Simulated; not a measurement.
# C2H4N2: structure from calculated spectroscopic constants

These gas-phase data were calculated for one isomer of C2H4N2 at B3LYP-D3(BJ)/def2-SVP (harmonic, unscaled wavenumbers; equilibrium rotational constants with average atomic masses):

| Quantity | Value |
| --- | --- |
| rotational constants | 34.26, 5.698, 5.418 GHz |
| all wavenumbers above 1500 cm⁻¹ | 3203, 3203, 3059, 3058, 1721, 1702 |

Candidates:

(1) `[H]/N=C\N=C`, a singlet
(2) `C=NN=C`, a singlet

Task: Which structure fits?

Result: Candidate (2). No mode falls between 3250 and 3800 cm⁻¹, where the N–H stretch of (1) would stand.

The same quantities for all candidates:

```tsv
	rotational constants (GHz)	wavenumbers above 1500 cm⁻¹	E above the lowest, B3LYP-D3(BJ)/def2-SVP (kcal/mol)
(1)	50.95, 5.036, 4.583	3427, 3154, 3027, 3002, 1745, 1719	0.0
(2)	34.26, 5.698, 5.418	3203, 3203, 3059, 3058, 1721, 1702	18.0
```

Harmonic stretches to hydrogen usually lie a few per cent above observed fundamentals. Each candidate is one conformer. Programs: an electronic-structure code.

Cost: 4 timed runs behind this (inputs of 8 atoms) needed 7.5 to 52 s of wall time each, on 2 threads of Intel Xeon at 2.7 GHz. Launch command: `dft run input.yaml --threads 2 --pin off --max-ram 4350MiB --events-out events.jsonl --progress --plain --runs-dir runs`. The hosts were shared, and the program was a development build.
